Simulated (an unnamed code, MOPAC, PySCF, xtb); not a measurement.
Positional isomers: propene methyl. Gas-phase values, no solvent. One relaxed conformer stands for each flexible species; it need not be the lowest. Strings in code marks are SMILES.

Quantity: electronic energy of isomers of C4H8 relative to `C=C(C)C`, in eV. Semi-empirical values (MOPAC) are differences of heats of formation.

Level 1: frozen-core MP2/cc-pVTZ // PBE0-D3(BJ)/def2-TZVP (unnamed code)
Level 2: PBE/6-31G* // PBE0-D3(BJ)/def2-TZVP (PySCF)
Level 3: GFN2-xTB (xtb)
Level 4: PM6 // PBE0-D3(BJ)/def2-TZVP (MOPAC)

```tsv
species	level 2	level 3	level 4
`C/C=C/C`	0.009	0.030	0.076
`C=CCC` (C–C–C–C torsion 120°)	0.182	0.203	0.285
```

What does level 1 give for each?


- `C/C=C/C`: 0.059
- `C=CCC` (C–C–C–C torsion 120°): 0.169
